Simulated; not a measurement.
The input, for the program:

```yaml
crystal:
  periodic: [false, false, false]
  atoms:
    - {symbol: Cl, position_ang: [0.000000, 0.000000, -1.386000]}
    - {symbol: H, position_ang: [0.000000, 0.000000, -0.020000]}
    - {symbol: F, position_ang: [0.000000, 0.000000, 1.406000]}
basis:
  gaussian: {orbitals: cc-pVDZ}
magnetization: {spin_polarized: true, initial_magnetization: 1}
correlation: {method: bccd, electrons: outside_noble_gas}
output: {forces: true}
```

```sh
$ dft run in.yaml --threads 1 --pin off --events-out ev --progress --plain --max-ram 2393MiB
```

The program prints:

```
367 factors; integrals over basis functions are off by at most 1.4e-3 eV
mean field evaluation 1: about -15218.0304 eV, gradient 2.6e1 eV
mean field evaluation 2: about -15218.0404 eV, gradient 2.7e1 eV
mean field evaluation 4: about -15220.7757 eV, gradient 2.2e0 eV
mean field evaluation 8: about -15220.8793 eV, gradient 7.2e-1 eV
mean field evaluation 16: about -15220.9092 eV, gradient 1.6e-5 eV
mean field evaluation 32: about -15220.2119 eV, gradient 8.9e0 eV
mean field evaluation 64: about -15220.9051 eV, gradient 6.9e-1 eV
mean field evaluation 96: about -15219.0056 eV, gradient 1.7e1 eV
mean field evaluation 128: about -15223.0812 eV, gradient 2.9e-1 eV
mean field evaluation 160: about -15222.1243 eV, gradient 1.4e1 eV
mean field evaluation 192: about -15223.0578 eV, gradient 8.7e-1 eV
mean field evaluation 224: about -15215.1617 eV, gradient 1.9e1 eV
mean field -15223.13892678 eV, -559.4400369452 hartree, gradient 5.8e-6 eV, S^2 0.752731; 8 other end points of the search recorded, 0 dependent functions left out
determinant -15223.13892678 eV, -559.4400369452 hartree, with singles and doubles -15231.82742623 eV, -559.7593334106 hartree
determinant -15223.08293492 eV, -559.4379792820 hartree, with singles and doubles -15231.95970972 eV, -559.7641947391 hartree
determinant -15220.90918957 eV, -559.3580956140 hartree, with singles and doubles -15230.36835045 eV, -559.7057133647 hartree
determinant -15220.63500639 eV, -559.3480195680 hartree, with singles and doubles -15230.71654314 eV, -559.7185092099 hartree
determinant -15223.13892678 eV, -559.4400369452 hartree, with singles and doubles -15231.83162466 eV, -559.7594876998 hartree
determinant -15223.08293492 eV, -559.4379792820 hartree, with singles and doubles -15231.96261926 eV, -559.7643016626 hartree
6 core orbitals not correlated: weight in the atoms' cores, before any rotation towards them, 1.000 or more for the frozen orbitals, at most 0.000 for the correlated occupied ones
reference -15223.08293492 eV, -559.4379792820 hartree; 8, 7 occupied and 23, 24 virtual orbitals, 367 factors
second order -8.08384336 eV of doubles, -0.00000000 eV of singles
cycle   1  -8.86784482 eV  change    1.2e-2 eV  update   7.0e-3
cycle   2  -8.86983641 eV  change   -2.0e-3 eV  update   1.7e-3
cycle   3  -8.86883287 eV  change    1.0e-3 eV  update   1.0e-3
cycle   4  -8.86844253 eV  change    3.9e-4 eV  update   5.9e-4
cycle   5  -8.86878444 eV  change   -3.4e-4 eV  update   3.1e-4
cycle   6  -8.86880987 eV  change   -2.5e-5 eV  update   1.5e-4
cycle   7  -8.86883826 eV  change   -2.8e-5 eV  update   3.5e-5
cycle   8  -8.86885734 eV  change   -1.9e-5 eV  update   1.5e-5
cycle   9  -8.86886557 eV  change   -8.2e-6 eV  update   6.2e-6
cycle  10  -8.86886657 eV  change   -1.0e-6 eV  update   1.7e-6
cycle  11  -8.86886695 eV  change   -3.8e-7 eV  update   4.7e-7
cycle  12  -8.86886684 eV  change    1.1e-7 eV  update   1.6e-7
cycle  13  -8.86886695 eV  change   -1.1e-7 eV  update   6.0e-8
cycle  14  -8.86886696 eV  change   -1.1e-8 eV  update   2.5e-8
cycle  15  -8.86886695 eV  change    8.5e-9 eV  update   1.4e-8
the calculation of the forces begins
Total energy: -15231.95180187 eV, -559.7639041309 hartree
Atom 0 at     0.000000     0.000000    -1.386000 Å, force    -0.000000     0.000000     1.112852 eV/Å
Atom 1 at     0.000000     0.000000    -0.020000 Å, force     0.000000    -0.000000    -1.546618 eV/Å
Atom 2 at     0.000000     0.000000     1.406000 Å, force     0.000000    -0.000000     0.433767 eV/Å
Dipole moment:     0.000000    -0.000000     0.173532 e Å
```

Forces (eV/Å):
```
Cl   0.000  0.000  1.113
H    0.000  0.000 -1.547
F    0.000  0.000  0.434
```

Ran on 1 thread of Arm Neoverse V1, shared host: 15 s wall, 0.13 GiB peak host memory.
